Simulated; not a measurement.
[NH2···H···O], triplet along the distance N1-H4

Starting geometry:

```
atom    x (Å)    y (Å)    z (Å)
   N  -1.1109  -0.0173  -0.0269
   H  -1.4081   0.9506  -0.0269
   H  -1.4081  -0.4196   0.8534
   H  -0.0984  -0.0173  -0.0269
   O   1.1561  -0.0173  -0.0269
```

From there H4 is moved from one fragment to the other while all else, the fragments' distance too, stays fixed; atoms are numbered as listed. Energies are in kJ/mol, counted from the starting geometry at the same level.

Basis cc-pVDZ. Correlated methods freeze the noble-gas cores. R marks a restricted (for open shells ROHF) determinant, U an unrestricted one.

For open shells CISD is restricted-active-space CI with the open shells as a complete middle space.

Full CI isn't at hand for all of this; UCCSDT(Q) serves as the reference, and is uncertain by about the last step of the cluster series. The frozen core follows each run's orbitals, which can shift R against U totals by a few meV.

```json
{"distance N1-H4 (Å)": "0.942", "UCCSDT(Q)": "11.4", "error UHF": "-17.0", "error CISD": "-7.2", "error UCCSD": "-1.9", "error BCCD(T)": "-0.4", "error RCCSDT": "-0.2", "error RCCSDT(Q)": "0.0"}
{"distance N1-H4 (Å)": "1.012", "UCCSDT(Q)": "0.0", "error UHF": "0.0", "error CISD": "0.0", "error UCCSD": "0.0", "error BCCD(T)": "0.0", "error RCCSDT": "0.0", "error RCCSDT(Q)": "0.0"}
{"distance N1-H4 (Å)": "1.050", "UCCSDT(Q)": "0.6", "error UHF": "9.8", "error CISD": "4.6", "error UCCSD": "1.1", "error BCCD(T)": "0.2", "error RCCSDT": "0.2", "error RCCSDT(Q)": "0.0"}
{"distance N1-H4 (Å)": "1.088", "UCCSDT(Q)": "3.1", "error UHF": "19.2", "error CISD": "9.2", "error UCCSD": "1.9", "error BCCD(T)": "0.4", "error RCCSDT": "0.3", "error RCCSDT(Q)": "0.0"}
{"distance N1-H4 (Å)": "1.126", "UCCSDT(Q)": "5.7", "error UHF": "26.1", "error CISD": "11.3", "error UCCSD": "2.4", "error BCCD(T)": "0.5", "error RCCSDT": "0.5", "error RCCSDT(Q)": "-0.1"}
{"distance N1-H4 (Å)": "1.164", "UCCSDT(Q)": "7.5", "error UHF": "27.3", "error CISD": "10.6", "error UCCSD": "2.2", "error BCCD(T)": "0.5", "error RCCSDT": "0.4", "error RCCSDT(Q)": "0.0"}
{"distance N1-H4 (Å)": "1.201", "UCCSDT(Q)": "8.3", "error UHF": "22.2", "error CISD": "8.6", "error UCCSD": "1.5", "error BCCD(T)": "0.4", "error RCCSDT": "0.3", "error RCCSDT(Q)": "0.0"}
{"distance N1-H4 (Å)": "1.239", "UCCSDT(Q)": "9.0", "error UHF": "13.9", "error CISD": "4.0", "error UCCSD": "0.5", "error BCCD(T)": "0.2", "error RCCSDT": "0.1", "error RCCSDT(Q)": "0.0"}
{"distance N1-H4 (Å)": "1.277", "UCCSDT(Q)": "10.9", "error UHF": "5.0", "error CISD": "-0.5", "error UCCSD": "-0.6", "error BCCD(T)": "0.0", "error RCCSDT": "0.0", "error RCCSDT(Q)": "0.0"}
```

Errors are those of relative energies. In total energy the starting point itself misses UCCSDT(Q) by: UHF 902.8, CISD 89.1, UCCSD 20.1, BCCD(T) 3.4, RCCSDT 1.6, RCCSDT(Q) 0.2 kJ/mol.

Spread of the error over the points with a reference, to 1.277 Å (largest less smallest): RCCSDT(Q) 0.1, RCCSDT 0.7, BCCD(T) 1.0, UCCSD 4.3, CISD 18.6, UHF 44.2 kJ/mol.

Timing: 169 timed runs behind this (inputs of 5 atoms) took 0.48 to 62 s of wall time each (median 4.5 s), on one thread of Arm Neoverse V2. For example: BCCD(T)/cc-pVDZ (9 runs), 5 to 6.5 s each; CCSD(T)/cc-pVDZ (18 runs), 4.4 to 30 s each; CCSDT(Q)/cc-pVDZ (18 runs), 41 to 62 s each. Launch command: `dft run in.yaml --threads 1 --pin off --events-out ev --progress --plain --max-ram 2393MiB`. Each time covers all that its run computed. The hosts were shared, and the program was a development build.
